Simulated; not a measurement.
The same path of CH4BCl + H2 (9 atoms, charge 0, multiplicity 1) was run twice with different band settings. Lost on the way: B1–Cl2, H8–H9. Made: B1–H8, Cl2–H9.

Method: RKS PBE-D4/def2-SVP.

Relaxed end points:

```xyz
9
Properties=species:S:1:pos:R:3
B -0.220 0.549 0.211
Cl -0.269 0.449 1.975
H 0.850 0.870 -0.267
C -1.473 0.239 -0.662
H -2.386 -0.032 -0.099
H -1.690 1.116 -1.313
H -1.224 -0.582 -1.371
H 0.587 -2.890 0.324
H 0.467 -2.389 0.896
```

```xyz
9
Properties=species:S:1:pos:R:3
B 0.015 -0.417 -0.309
Cl -0.061 -0.142 2.422
H 0.996 0.288 -0.452
C -1.413 0.018 -0.759
H -2.247 -0.566 -0.324
H -1.610 1.103 -0.650
H -1.424 -0.185 -1.859
H 0.232 -1.595 -0.009
H 0.155 -1.176 1.635
```

Common settings: movable images 5; climbing image yes; spring 5.0 eV/Å²; optimiser quadratic models (default); force threshold 0.03 eV/Å; iteration limit 60; end points relaxed.

| run | start path |
| --- | --- |
| 1 | through a guess of the saddle point |
| 2 | straight line |

Q: What does each run give, and how far can it be trusted?

A: Run 1: converged after 14 iterations, highest image 0.922 eV above the first end. A vibrational analysis at the climbing image gives one clearly imaginary mode, 332i cm⁻¹: a first-order saddle point.
Run 2: converged after 10 iterations, highest image 0.922 eV above the first end. Another band between the same ends (5 images) ends at a top of the same energy, where a vibrational analysis finds 1 clearly imaginary mode.
The orbitals stay closed-shell, which can raise the energy where a bond breaks towards radicals; this wasn't checked here.

Wall time of the runs: PBE-D4/def2-SVP relaxation (2 runs, 9 atoms), 7.1 to 19 s each; PBE-D4/def2-SVP vibrational analysis, 30 s; PBE-D4/def2-SVP path search (2 runs, 9 atoms), 51 to 67 s each. They ran on one thread of Intel Xeon 6975P-C (Granite Rapids). The times give a sense of scale, and aren't a controlled comparison. The hosts were shared, so the times are rough. The program was a development build.
